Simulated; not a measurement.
Born–Oppenheimer molecular dynamics of C$_{4}$H$_{10}$S (15 atoms, charge 0, multiplicity 1). It starts from a relaxed structure.

These are results of an electronic-structure code, RKS PBE-D4/STO-3G, not measurements.

| Item | Value |
| --- | --- |
| ensemble | NVT, Nosé–Hoover chain |
| time step | 0.5 fs |
| steps asked | 348 |
| set temperature | 300 K |
| thermostat | time constant 100 fs, chain length 3 (defaults) |
| seed | 601047 |

Frames 0.5 fs apart, positions in Å.

Velocities at 50.0 fs (Å/ps):

```
C -1.90 -4.03 -1.99
C -1.81 4.13 -0.24
C 0.81 8.12 -0.50
C 4.40 -4.82 2.20
S -0.49 -0.46 1.24
H 0.79 -16.45 -8.13
H 12.36 -0.86 8.61
H 2.39 -5.60 10.20
H 3.20 -11.15 -13.27
H 11.00 7.25 7.36
H -6.47 -0.80 17.21
H 0.58 10.26 -11.64
H 4.33 -14.55 -28.29
H -15.91 -10.25 11.49
H -14.50 16.37 -26.81
```

```xyz
15
Properties=species:S:1:pos:R:3 time_fs=50.0 energy_less_start_eV=0.197 T=202
C -0.400 1.585 1.225
C 0.509 0.596 0.430
C -0.244 -0.602 -0.335
C 0.804 -1.664 -0.779
S -1.212 -0.123 -1.809
H 0.133 2.490 1.574
H -1.251 1.890 0.603
H -0.802 1.036 2.139
H 1.192 0.065 1.119
H 1.106 1.111 -0.333
H -0.932 -1.035 0.393
H 0.419 -2.588 -1.200
H 1.519 -1.224 -1.517
H 1.444 -1.952 0.063
H -2.152 0.548 -1.063
15
Properties=species:S:1:pos:R:3 time_fs=50.5 energy_less_start_eV=0.193 T=205
C -0.401 1.583 1.224
C 0.508 0.598 0.430
C -0.244 -0.598 -0.335
C 0.806 -1.666 -0.778
S -1.212 -0.123 -1.808
H 0.133 2.481 1.569
H -1.245 1.890 0.607
H -0.800 1.034 2.143
H 1.194 0.060 1.112
H 1.112 1.115 -0.329
H -0.936 -1.036 0.402
H 0.418 -2.583 -1.207
H 1.520 -1.231 -1.531
H 1.436 -1.958 0.069
H -2.160 0.556 -1.077
15
Properties=species:S:1:pos:R:3 time_fs=51.0 energy_less_start_eV=0.193 T=206
C -0.402 1.580 1.223
C 0.507 0.599 0.430
C -0.243 -0.594 -0.335
C 0.809 -1.668 -0.777
S -1.213 -0.123 -1.808
H 0.134 2.473 1.565
H -1.241 1.890 0.611
H -0.798 1.034 2.145
H 1.196 0.056 1.107
H 1.118 1.120 -0.326
H -0.940 -1.038 0.412
H 0.416 -2.580 -1.214
H 1.521 -1.239 -1.544
H 1.429 -1.963 0.077
H -2.167 0.564 -1.091
15
Properties=species:S:1:pos:R:3 time_fs=51.5 energy_less_start_eV=0.194 T=205
C -0.403 1.577 1.223
C 0.506 0.601 0.429
C -0.243 -0.589 -0.335
C 0.812 -1.670 -0.776
S -1.213 -0.123 -1.807
H 0.136 2.465 1.561
H -1.238 1.892 0.613
H -0.795 1.035 2.144
H 1.199 0.052 1.101
H 1.125 1.126 -0.323
H -0.944 -1.041 0.422
H 0.411 -2.578 -1.222
H 1.519 -1.247 -1.556
H 1.421 -1.969 0.085
H -2.173 0.572 -1.105
15
Properties=species:S:1:pos:R:3 time_fs=52.0 energy_less_start_eV=0.195 T=205
C -0.404 1.574 1.223
C 0.505 0.602 0.429
C -0.242 -0.585 -0.335
C 0.815 -1.672 -0.775
S -1.213 -0.123 -1.807
H 0.139 2.459 1.557
H -1.237 1.894 0.614
H -0.792 1.038 2.141
H 1.202 0.050 1.097
H 1.133 1.133 -0.319
H -0.947 -1.043 0.431
H 0.404 -2.577 -1.230
H 1.517 -1.255 -1.566
H 1.415 -1.975 0.095
H -2.180 0.580 -1.119
15
Properties=species:S:1:pos:R:3 time_fs=52.5 energy_less_start_eV=0.197 T=204
C -0.405 1.571 1.223
C 0.504 0.604 0.428
C -0.242 -0.581 -0.335
C 0.818 -1.673 -0.774
S -1.214 -0.124 -1.806
H 0.143 2.453 1.553
H -1.239 1.897 0.614
H -0.788 1.043 2.136
H 1.205 0.049 1.093
H 1.139 1.140 -0.316
H -0.949 -1.046 0.439
H 0.396 -2.577 -1.238
H 1.513 -1.264 -1.574
H 1.409 -1.981 0.105
H -2.185 0.587 -1.133
15
Properties=species:S:1:pos:R:3 time_fs=53.0 energy_less_start_eV=0.202 T=202
C -0.406 1.567 1.223
C 0.504 0.605 0.427
C -0.242 -0.577 -0.334
C 0.821 -1.674 -0.774
S -1.214 -0.124 -1.806
H 0.148 2.449 1.550
H -1.242 1.901 0.613
H -0.784 1.048 2.130
H 1.208 0.049 1.089
H 1.146 1.147 -0.311
H -0.949 -1.048 0.446
H 0.386 -2.578 -1.246
H 1.508 -1.273 -1.580
H 1.403 -1.987 0.115
H -2.191 0.594 -1.148
15
Properties=species:S:1:pos:R:3 time_fs=53.5 energy_less_start_eV=0.213 T=196
C -0.406 1.563 1.223
C 0.503 0.606 0.426
C -0.242 -0.573 -0.334
C 0.825 -1.675 -0.773
S -1.214 -0.124 -1.805
H 0.154 2.445 1.547
H -1.247 1.905 0.611
H -0.781 1.054 2.123
H 1.211 0.050 1.087
H 1.152 1.154 -0.307
H -0.947 -1.049 0.450
H 0.375 -2.578 -1.253
H 1.502 -1.282 -1.583
H 1.397 -1.993 0.124
H -2.195 0.601 -1.162
15
Properties=species:S:1:pos:R:3 time_fs=54.0 energy_less_start_eV=0.230 T=187
C -0.407 1.559 1.224
C 0.503 0.606 0.425
C -0.242 -0.570 -0.333
C 0.828 -1.676 -0.773
S -1.215 -0.124 -1.805
H 0.160 2.442 1.545
H -1.253 1.909 0.608
H -0.778 1.060 2.116
H 1.214 0.053 1.085
H 1.156 1.161 -0.301
H -0.943 -1.049 0.452
H 0.363 -2.577 -1.258
H 1.496 -1.291 -1.585
H 1.392 -1.999 0.133
H -2.199 0.607 -1.175
15
Properties=species:S:1:pos:R:3 time_fs=54.5 energy_less_start_eV=0.252 T=174
C -0.408 1.555 1.224
C 0.503 0.607 0.424
C -0.242 -0.566 -0.331
C 0.831 -1.677 -0.773
S -1.215 -0.124 -1.804
H 0.167 2.441 1.542
H -1.259 1.914 0.605
H -0.777 1.065 2.111
H 1.216 0.057 1.083
H 1.160 1.168 -0.295
H -0.937 -1.049 0.452
H 0.351 -2.576 -1.263
H 1.490 -1.299 -1.584
H 1.387 -2.005 0.141
H -2.202 0.613 -1.189
15
Properties=species:S:1:pos:R:3 time_fs=55.0 energy_less_start_eV=0.275 T=161
C -0.409 1.552 1.224
C 0.503 0.607 0.422
C -0.242 -0.563 -0.330
C 0.834 -1.678 -0.773
S -1.216 -0.124 -1.804
H 0.173 2.439 1.540
H -1.265 1.918 0.603
H -0.776 1.069 2.108
H 1.218 0.062 1.082
H 1.162 1.175 -0.289
H -0.928 -1.047 0.449
H 0.339 -2.573 -1.265
H 1.484 -1.306 -1.582
H 1.383 -2.010 0.147
H -2.205 0.619 -1.201
15
Properties=species:S:1:pos:R:3 time_fs=55.5 energy_less_start_eV=0.293 T=151
C -0.410 1.548 1.224
C 0.503 0.607 0.420
C -0.242 -0.560 -0.328
C 0.837 -1.679 -0.773
S -1.216 -0.124 -1.804
H 0.180 2.437 1.538
H -1.270 1.921 0.601
H -0.778 1.071 2.107
H 1.219 0.068 1.082
H 1.163 1.181 -0.282
H -0.919 -1.044 0.446
H 0.326 -2.568 -1.265
H 1.480 -1.313 -1.579
H 1.378 -2.015 0.151
H -2.207 0.625 -1.213
```

Of the whole run (174 fs, mean temperature of the second half 200 K): The conserved energy stayed within 0.26 meV per atom of its start (net change 0.14 meV per atom), so the integration is sound. The mean temperature of the second half is 33 % below the set value. A run of 0.17 ps of so small a system gives no equilibrium averages. Limits of this set-up: minimal basis.

The run took 11 min on 1 thread of Arm Neoverse V2, with other jobs on the host, peak memory 0.086 GiB.
